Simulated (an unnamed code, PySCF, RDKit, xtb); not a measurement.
# C2H: from the formula to a structure

Only the formula C2H is given (odd number of electrons). Aim: find the structure of lowest free energy at 298.15 K, then its properties.

The funnel: GFN2-xTB relaxations, single points with a density functional, relaxations at r2SCAN-D4/def2-TZVP, harmonic vibrations, and a last energy at a higher level. All values are calculated.

**1. Drawing up candidates**

All bonding patterns within simple valence rules are listed by program: one Lewis structure each, at most two rings and one unusual centre or charged pair. O–O, O–halogen and N–halogen bonds and N–N–N chains are not drawn. That gives 1 candidate.

| label | SMILES | spin |
| --- | --- | --- |
| c044 | [C]#C | doublet |

Candidates are built by distance geometry, with a force field where one applies, in up to four conformers (letters a to d). 2 starts with atoms placed at random are added, to find patterns that the rules miss.

**2. Cheap relaxation of all starts**

All 3 starts are relaxed the same way. One of them, c897 (atoms placed at random), in full:

Input file start.xyz:

```xyz
3
c897
C     -0.807560     0.034770    -0.764710
C      0.484680    -0.463880     0.148880
H      0.028000    -0.380420    -1.672580
```

Started as:

```sh
$ xtb start.xyz --gfn 2 --opt --uhf 1
```

Log, shortened:

```text
* xtb version 6.7.1
[...]
          :  # basis functions                   9          :
[...]
          :  # electrons                         9          :
[...]
          :  Hamiltonian                  GFN2-xTB          :
[...]
          :  net charge                          0          :
          :  unpaired electrons                  1          :
[...]
   *** convergence criteria satisfied after 15 iterations ***
[...]
   *** GEOMETRY OPTIMIZATION CONVERGED AFTER 12 ITERATIONS ***
[...]
   *** convergence criteria satisfied after 3 iterations ***
[...]
         ::                     SUMMARY                     ::
         :::::::::::::::::::::::::::::::::::::::::::::::::::::
         :: total energy              -4.577904349041 Eh    ::
         :: gradient norm              0.000218624600 Eh/a0 ::
         :: HOMO-LUMO gap              6.186398558502 eV    ::
         ::.................................................::
         :: SCC energy                -4.716223719847 Eh    ::
         :: -> isotropic ES            0.000306294950 Eh    ::
         :: -> anisotropic ES          0.000733096989 Eh    ::
         :: -> anisotropic XC          0.006281027703 Eh    ::
         :: -> dispersion             -0.000557405988 Eh    ::
         :: repulsion energy           0.138319370806 Eh    ::
         :: add. restraining           0.000000000000 Eh    ::
         :: total charge               0.000000000236 e     ::
         :::::::::::::::::::::::::::::::::::::::::::::::::::::
[...]
         5        1.0000           -0.3988998             -10.8546 (HOMO)
         6                         -0.1715538              -4.6682 (LUMO)
[...]
     #   Z          covCN         q      C6AA      α(0)
     1   6 C        1.908    -0.073    33.104     9.292
     2   6 C        0.981    -0.049    37.438    10.277
     3   1 H        0.927     0.123     1.592     1.973
[...]
     #   Z sym  total        # sym  WBO       # sym  WBO       # sym  WBO
 ---------------------------------------------------------------------------
     1   6 C    3.953 --     2 C    3.056     3 H    0.897
     2   6 C    3.136 --     1 C    3.056
     3   1 H    0.977 --     1 C    0.897
 ---------------------------------------------------------------------------
[...]
molecular dipole:
                 x           y           z       tot (Debye)
 q only:       -0.094       0.019      -0.344
   full:       -0.107       0.022      -0.389       1.028
molecular quadrupole (traceless):
[...]
          | TOTAL ENERGY               -4.577904349041 Eh   |
          | GRADIENT NORM               0.000218624600 Eh/α |
          | HOMO-LUMO GAP               6.186398558502 eV   |
           -------------------------------------------------
[...]
```

**3. The minima found**

3 of the 3 relaxations converged; 2 ended on a minimum already found. 1 distinct structure remains:

| label | start | SMILES after | spin | energy (kcal/mol) |
| --- | --- | --- | --- | --- |
| c044a | drawn and random | [C]#C | doublet | 0.0 |

GFN2-xTB has no spin polarisation, so it can't rank spin states and is rough for open shells.

**4. Single points on the low minima**

A choice of the minima (the low ones first, few conformers of a pattern, up to a cap) and the lowest that fell apart get a single point at r2SCAN-D4/def2-SVP on the tight-binding geometry, and one at HF/STO-3G for comparison. The first, c044a:

Input file input.yaml:

```yaml
crystal:
  periodic: [false, false, false]
  atoms:
    - {symbol: C, position_ang: [-2.739630, -1.034730, 0.361968]}
    - {symbol: C, position_ang: [-1.723277, -0.918569, 0.973766]}
    - {symbol: H, position_ang: [-0.820114, -0.815687, 1.517226]}
basis:
  gaussian:
    orbitals: def2-SVP
magnetization:
  spin_polarized: true
  initial_magnetization: 1
hamiltonian:
  xc: {name: r2SCAN}
  dispersion: d4
scf:
  lower_state_search: off
```

Started as:

```sh
$ dft run input.yaml --threads 1 --pin off --max-ram 2610MiB --events-out events.jsonl --progress --plain --runs-dir runs
```

Log, shortened:

```text
Warning: RAYON_NUM_THREADS=1 ignored (pool sized by the plan → 1); use --threads N
Functional definition: r2SCAN
  name "r2SCAN"
[...]
374 factors; their error is unknown
[...]
mean field -2081.66942002 eV, -76.4999401795 hartree, gradient 7.0e-6 eV, S^2 0.801397; 0 other end points of the search recorded, 0 dependent functions left out
reference -2081.66942561 eV, -76.4999403850 hartree; 7, 6 occupied and 26, 27 virtual orbitals, 374 factors
Total energy: -2081.67432814 eV, -76.5001205497 hartree
Checks for a lower state left out: stability, starts, cluster_reference, orbital_swaps, neighbouring_geometries, increment
```

Run time: 6.7 s. Hardware: 1 thread of Intel Xeon Platinum 8259CL at 2.50GHz (Skylake/Cascade Lake), shared host.

Relative energies in kcal/mol, each column from its lowest structure that stays in one piece:

| label | SMILES | spin | GFN2-xTB | HF/STO-3G | r2SCAN-D4/def2-SVP |
| --- | --- | --- | --- | --- | --- |
| c044a | [C]#C | doublet | 0.0 | 0.0 | 0.0 |

**5. Relaxing the best candidates**

1 candidate is relaxed at r2SCAN-D4/def2-TZVP (chosen among the lowest in one piece). The first, c044a:

Edit input.yaml of step 4 so:

```diff
@@ -8,3 +8,3 @@
   gaussian:
-    orbitals: def2-SVP
+    orbitals: def2-TZVP
 magnetization:
@@ -13,5 +13,5 @@
 hamiltonian:
-  xc: {name: r2SCAN}
+  xc: r2scan
   dispersion: d4
-scf:
-  lower_state_search: off
+relax:
+  f_tol: 0.003
```

Started as:

```sh
$ dft run input.yaml --threads 1 --pin off --max-ram 2610MiB --events-out events.jsonl --progress --plain --runs-dir runs
```

Log, shortened:

```text
Warning: RAYON_NUM_THREADS=1 ignored (pool sized by the plan → 1); use --threads N
[...]
[... 2 set-up lines as earlier in the session ...]
[...]
404 factors; their error is unknown
[...]
mean field -2084.11339811 eV, -76.5897547178 hartree, gradient 4.4e-5 eV, S^2 0.797455; 2 other end points of the search recorded, 0 dependent functions left out
[...]
reference -2084.11340711 eV, -76.5897550483 hartree; 7, 6 occupied and 61, 62 virtual orbitals, 404 factors
relax step   1: F+E_penalty+E_count = -2084.11830064 eV  Δ(F+E_penalty+E_count) = +0.000e0 eV  max|allowed force component| = 1.019e0 eV/Å  Δτ_max = 0.0000 Å  (61 SCF iters, accepted)
[...]
relax step   3: F+E_penalty+E_count = -2084.12572990 eV  Δ(F+E_penalty+E_count) = -5.118e-5 eV  max|allowed force component| = 3.055e-3 eV/Å  Δτ_max = 0.0011 Å  (44 SCF iters, accepted)
[...]
relax step   4: F+E_penalty+E_count = -2084.12573001 eV  Δ(F+E_penalty+E_count) = -1.173e-7 eV  max|allowed force component| = 2.246e-4 eV/Å  Δτ_max = 0.0000 Å  (44 SCF iters, accepted)
404 factors; their error is unknown
[...]
mean field -2084.12082735 eV, -76.5900277371 hartree, gradient 1.6e-5 eV, S^2 0.801059; 3 other end points of the search recorded, 0 dependent functions left out
[...]
reference -2084.12083635 eV, -76.5900280679 hartree; 7, 6 occupied and 61, 62 virtual orbitals, 404 factors
Total energy: -2084.12573902 eV, -76.5902082376 hartree
Atom 0 at    -2.747833    -1.035659     0.357035 Å, force    -0.000016     0.000106     0.000054 eV/Å
Atom 1 at    -1.721778    -0.918414     0.974659 Å, force     0.000052    -0.000225    -0.000105 eV/Å
Atom 2 at    -0.813411    -0.814914     1.521265 Å, force    -0.000035     0.000118     0.000051 eV/Å
Dipole moment:     0.134360     0.015334     0.080865 e Å
```

Wall time 14 s (1 thread of Intel Xeon Platinum 8259CL at 2.50GHz (Skylake/Cascade Lake), shared host).

Energy change by step (eV): 0.0000, -0.0074, -0.0074, -0.0074.

After the run. Bond lengths: C1–C2 1.203 Å, C2–H3 1.065 Å. Angles: C1–C2–H3 180.0°.

**6. The relaxed candidates**

| label | spin | r2SCAN-D4/def2-SVP (kcal/mol) | r2SCAN-D4/def2-TZVP, relaxed (kcal/mol) | time |
| --- | --- | --- | --- | --- |
| c044a | doublet | 0.0 | 0.0 | 14 s |

**7. Harmonic analysis of the finalists**

The lowest few in one piece go on as finalists. Harmonic vibrations at r2SCAN-D4/def2-TZVP test each finalist and give the zero-point energy and the thermal terms. The first, c044a:

Input file input.yaml:

```yaml
crystal:
  periodic: [false, false, false]
  atoms:
    - {symbol: C, position_ang: [0.000000, 0.000000, -1.157280]}
    - {symbol: C, position_ang: [0.000000, 0.000000, 0.046047]}
    - {symbol: H, position_ang: [0.000000, 0.000000, 1.111233]}
basis:
  gaussian:
    orbitals: def2-TZVP
magnetization:
  spin_polarized: true
  initial_magnetization: 1
hamiltonian:
  xc: r2scan
  dispersion: d4
scf:
  lower_state_search: "off"
phonons: {}
```

Started as:

```sh
$ dft run input.yaml --threads 1 --pin off --max-ram 2610MiB --events-out events.jsonl --progress --plain --runs-dir runs
```

Log, shortened:

```text
Warning: RAYON_NUM_THREADS=1 ignored (pool sized by the plan → 1); use --threads N
[... 2 set-up lines as earlier in the session ...]
[...]
404 factors; their error is unknown
[...]
mean field -2084.12082737 eV, -76.5900277379 hartree, gradient 1.3e-6 eV, S^2 0.801059; 0 other end points of the search recorded, 0 dependent functions left out
[...]
reference -2084.12083637 eV, -76.5900280687 hartree; 7, 6 occupied and 61, 62 virtual orbitals, 404 factors
[...]
404 factors; their error is unknown
[...]
mean field -2084.12082636 eV, -76.5900277009 hartree, gradient 7.0e-6 eV, S^2 0.801059; 0 other end points of the search recorded, 0 dependent functions left out
[...]
reference -2084.12083536 eV, -76.5900280317 hartree; 7, 6 occupied and 61, 62 virtual orbitals, 404 factors
[...]
404 factors; their error is unknown
[...]
reference -2084.12071276 eV, -76.5900235263 hartree; 7, 6 occupied and 61, 62 virtual orbitals, 404 factors
[...]
404 factors; their error is unknown
mean field -2084.12070311 eV, -76.5900231716 hartree, gradient 6.2e-6 eV, S^2 0.801065; 0 other end points of the search recorded, 0 dependent functions left out
[...]
reference -2084.12071211 eV, -76.5900235023 hartree; 7, 6 occupied and 61, 62 virtual orbitals, 404 factors
Total energy: -2084.12573904 eV, -76.5902082384 hartree
Atom 0 at     0.000000     0.000000    -1.157280 Å, force    -0.000000    -0.000000     0.000078 eV/Å
Atom 1 at     0.000000     0.000000     0.046047 Å, force     0.000000     0.000000    -0.000083 eV/Å
Atom 2 at     0.000000     0.000000     1.111233 Å, force    -0.000000    -0.000000     0.000006 eV/Å
Dipole moment:    -0.000000     0.000000     0.157566 e Å
Vibrations: 389.13 389.13 2075.75 3457.51 cm⁻¹, zero-point energy 0.391264 eV
Checks for a lower state left out: stability, starts, cluster_reference, orbital_swaps, neighbouring_geometries, increment
```

It took 37 s on 1 thread of Intel Xeon Platinum 8259CL at 2.50GHz (Skylake/Cascade Lake), shared host.

**8. Thermal terms of the finalists**

At 298.15 K and 1 atm, ideal gas, rigid rotor and harmonic oscillator:

| label | SMILES | spin | point group | lowest mode (cm⁻¹) | zero-point (kcal/mol) | G − E (kcal/mol) |
| --- | --- | --- | --- | --- | --- | --- |
| c044a | [C]#C | doublet | C∞v | 389 | 9.0 | -3.6 |

**9. Energies at the top level**

Each finalist gets a single point at CCSD(T)/def2-TZVPP.

c044a, CCSD(T)/def2-TZVPP:

Input file input.yaml:

```yaml
crystal:
  periodic: [false, false, false]
  atoms:
    - symbol: C
      position_ang: [0.000000, 0.000000, -1.157280]
    - symbol: C
      position_ang: [0.000000, 0.000000, 0.046047]
    - symbol: H
      position_ang: [0.000000, 0.000000, 1.111233]
basis:
  gaussian:
    orbitals: def2-TZVPP
magnetization:
  spin_polarized: true
  initial_magnetization: 1
correlation:
  method: ccsd_t
  frozen_orbitals: {C: 1, H: 0}
scf:
  omitted_lower_state_checks: [cluster_reference]
```

Started as:

```sh
$ dft run input.yaml --threads 1 --pin off --max-ram 2610MiB --events-out events.jsonl --progress --plain --runs-dir runs
```

Log, shortened:

```text
Warning: RAYON_NUM_THREADS=1 ignored (pool sized by the plan → 1); use --threads N
Functional definition: HF
  name "HF"
[...]
463 factors; integrals over basis functions are off by at most 1.2e-3 eV
[...]
mean field -2072.96514264 eV, -76.1800638858 hartree, gradient 2.2e-6 eV, S^2 1.118597; 6 other end points of the search recorded, 0 dependent functions left out
2 core orbitals not correlated: weight in the atoms' cores, before any rotation towards them, 1.000 or more for the frozen orbitals, at most 0.000 for the correlated occupied ones
reference -2072.96514264 eV, -76.1800638858 hartree; 5, 4 occupied and 69, 70 virtual orbitals, 463 factors
second order -6.54911116 eV of doubles, -0.00000000 eV of singles
cycle   1  -6.80522375 eV  change   -2.6e-1 eV  update   9.4e-2
[...]
cycle  12  -7.46558040 eV  change   -2.6e-6 eV  update   6.5e-6
perturbative correction -0.39528679 eV, -0.0145265215 hartree
Total energy: -2080.82600982 eV, -76.4689454265 hartree
Checks for a lower state left out: cluster_reference
```

Wall time 5.4 s (1 thread of Intel Xeon Platinum 8259CL at 2.50GHz (Skylake/Cascade Lake), shared host).

The reference is strongly spin-contaminated for c044a (⟨S²⟩ 1.12), so the correlated energies there are unreliable.

**10. Putting it together**

Energies in kcal/mol from c044a; G adds the thermal terms to the CCSD(T)/def2-TZVPP energy. The columns left of the relaxed level are at the tight-binding geometries.

| label | SMILES | spin | GFN2-xTB | HF/STO-3G | r2SCAN-D4/def2-SVP | r2SCAN-D4/def2-TZVP | HF/def2-TZVPP | MP2/def2-TZVPP | CCSD(T)/def2-TZVPP | G | share at equilibrium | T1 |
| --- | --- | --- | --- | --- | --- | --- | --- | --- | --- | --- | --- | --- |
| c044a | [C]#C | doublet | 0.0 | 0.0 | 0.0 | 0.0 | 0.0 | 0.0 | 0.0 | 0.0 | 100.0 % | 0.063 |

Lowest found: c044a, `[C]#C`, a doublet of point group C∞v. Bond lengths: C1–C2 1.203 Å, C2–H3 1.065 Å. Angles: C1–C2–H3 180.0°.

```xyz
3

C     0.0000    0.0000   -1.1573
C     0.0000    0.0000    0.0460
H     0.0000    0.0000    1.1112
```

**11. Density, orbitals and dipole (PBE0/def2-TZVPD)**

Input file input.yaml:

```yaml
basis:
  gaussian: {orbitals: def2-TZVPD}
crystal:
  periodic: [false, false, false]
  atoms:
    - {symbol: C, position_ang: [0.000000, 0.000000, -1.157280]}
    - {symbol: C, position_ang: [0.000000, 0.000000, 0.046047]}
    - {symbol: H, position_ang: [0.000000, 0.000000, 1.111233]}
magnetization: {spin_polarized: true, initial_magnetization: 1}
hamiltonian: {xc: {name: PBE0}}
output: {forces: true, orbitals: {seedname: orbitals}}
```

Started as:

```sh
$ dft run input.yaml --threads 1 --pin off --max-ram 2610MiB --events-out events.jsonl --progress --plain --runs-dir runs
```

Log, shortened:

```text
Warning: RAYON_NUM_THREADS=1 ignored (pool sized by the plan → 1); use --threads N
Functional definition: PBE0
  name "PBE0"
[...]
399 factors; their error is unknown
[...]
mean field -2082.65967931 eV, -76.5363315371 hartree, gradient 7.4e-6 eV, S^2 0.787051; 1 other end points of the search recorded, 0 dependent functions left out
[...]
reference -2082.65970029 eV, -76.5363323083 hartree; 7, 6 occupied and 76, 77 virtual orbitals, 399 factors
Total energy: -2082.65970029 eV, -76.5363323083 hartree
Atom 0 at     0.000000     0.000000    -1.157280 Å, force     0.000000    -0.000000     0.314662 eV/Å
Atom 1 at     0.000000     0.000000     0.046047 Å, force    -0.000000    -0.000000    -0.355173 eV/Å
Atom 2 at     0.000000     0.000000     1.111233 Å, force    -0.000000     0.000000     0.040511 eV/Å
Dipole moment:     0.000000    -0.000000     0.160508 e Å
```

Run time: 2.1 s. Hardware: 1 thread of Intel Xeon Platinum 8259CL at 2.50GHz (Skylake/Cascade Lake), shared host.

**12. Frequencies after a tight-binding relaxation (GFN2-xTB)**

Input file start.xyz:

```xyz
3
c044a
C      0.000000     0.000000    -1.157280
C      0.000000     0.000000     0.046047
H      0.000000     0.000000     1.111233
```

Started as:

```sh
$ xtb start.xyz --gfn 2 --ohess tight --uhf 1
```

Log, shortened:

```text
* xtb version 6.7.1
[...]
          :  # basis functions                   9          :
[...]
          :  # electrons                         9          :
[...]
          :  Hamiltonian                  GFN2-xTB          :
[...]
          :  net charge                          0          :
          :  unpaired electrons                  1          :
[...]
   *** convergence criteria satisfied after 11 iterations ***
[...]
   *** GEOMETRY OPTIMIZATION CONVERGED AFTER 4 ITERATIONS ***
[...]
   *** convergence criteria satisfied after 3 iterations ***
[...]
         ::                     SUMMARY                     ::
         :::::::::::::::::::::::::::::::::::::::::::::::::::::
         :: total energy              -4.577904368697 Eh    ::
         :: gradient norm              0.000067195642 Eh/a0 ::
         :: HOMO-LUMO gap              6.185811174778 eV    ::
         ::.................................................::
         :: SCC energy                -4.716182078760 Eh    ::
         :: -> isotropic ES            0.000306100193 Eh    ::
         :: -> anisotropic ES          0.000733167097 Eh    ::
         :: -> anisotropic XC          0.006281365107 Eh    ::
         :: -> dispersion             -0.000557404380 Eh    ::
         :: repulsion energy           0.138277710063 Eh    ::
         :: add. restraining           0.000000000000 Eh    ::
         :: total charge               0.000000000238 e     ::
         :::::::::::::::::::::::::::::::::::::::::::::::::::::
[...]
         5        1.0000           -0.3989060             -10.8548 (HOMO)
         6                         -0.1715816              -4.6690 (LUMO)
[...]
     #   Z          covCN         q      C6AA      α(0)
     1   6 C        0.981    -0.049    37.438    10.277
     2   6 C        1.908    -0.073    33.105     9.292
     3   1 H        0.927     0.123     1.592     1.973
[...]
molecular dipole:
                 x           y           z       tot (Debye)
 q only:        0.000       0.000       0.357
   full:        0.000       0.000       0.404       1.028
molecular quadrupole (traceless):
[...]
          | TOTAL ENERGY               -4.577904368697 Eh   |
          | TOTAL ENTHALPY             -4.559786598809 Eh   |
          | TOTAL FREE ENERGY          -4.583208820196 Eh   |
          | GRADIENT NORM               0.000067195125 Eh/α |
[...]
```

**13. Electronic excitations (TD-CAM-B3LYP/def2-SVPD)**

Input file input.py:

```python
from pyscf import gto, dft, tdscf

mol = gto.Mole()
mol.atom = [
    ('C', (0.000000, 0.000000, -1.157280)),
    ('C', (0.000000, 0.000000, 0.046047)),
    ('H', (0.000000, 0.000000, 1.111233)),
]
mol.charge = 0
mol.verbose = 3
mol.basis = 'def2-svpd'
mol.spin = 1
mol.max_memory = 1860
mol.build()

mf = dft.UKS(mol)
mf.xc = 'cam-b3lyp'
mf = mf.density_fit(auxbasis='def2-universal-jkfit')
mf.grids.level = 2
mf.max_cycle = 100
mf.kernel()
if not mf.converged:
    mf = mf.newton().run(mf.mo_coeff, mf.mo_occ)

energy = mf.e_tot
print('Final energy', energy)

td = tdscf.TDA(mf)
td.nstates = 5
td.kernel()
td.analyze()
roots = td.e * 27.211386
osc = td.oscillator_strength()
print('state   eV      nm      f')
for i, (w, f) in enumerate(zip(roots, osc), 1):
    print('%3d %9.4f %8.1f %9.5f' % (i, w, 1239.842 / w, f))
```

Started as:

```sh
$ OMP_NUM_THREADS=1 python input.py
```

Log:

```text
WARN: HOMO -0.32138278720905 >= LUMO -0.321382787209049

converged SCF energy = -76.5043445151086  <S^2> = 0.77838811  2S+1 = 2.0281894
Final energy -76.50434451510857
Excitation energies (eV)
[0.88191    0.88191    5.69033799 6.22672658 6.22678721]

** Excitation energies and oscillator strengths **
state   eV      nm      f
  1    0.8819   1405.9   0.00148
  2    0.8819   1405.9   0.00148
  3    5.6903    217.9   0.00002
  4    6.2267    199.1   0.00000
  5    6.2268    199.1   0.00000
```

The roots found:

| excited state | energy (eV) | strength |
| --- | --- | --- |
| 1 | 0.882 | 0.0015 |
| 2 | 0.882 | 0.0015 |
| 3 | 5.690 | 0.0000 |
| 4 | 6.227 | 0.0000 |
| 5 | 6.227 | 0.0000 |

(Part 1 of 2 ends here.)
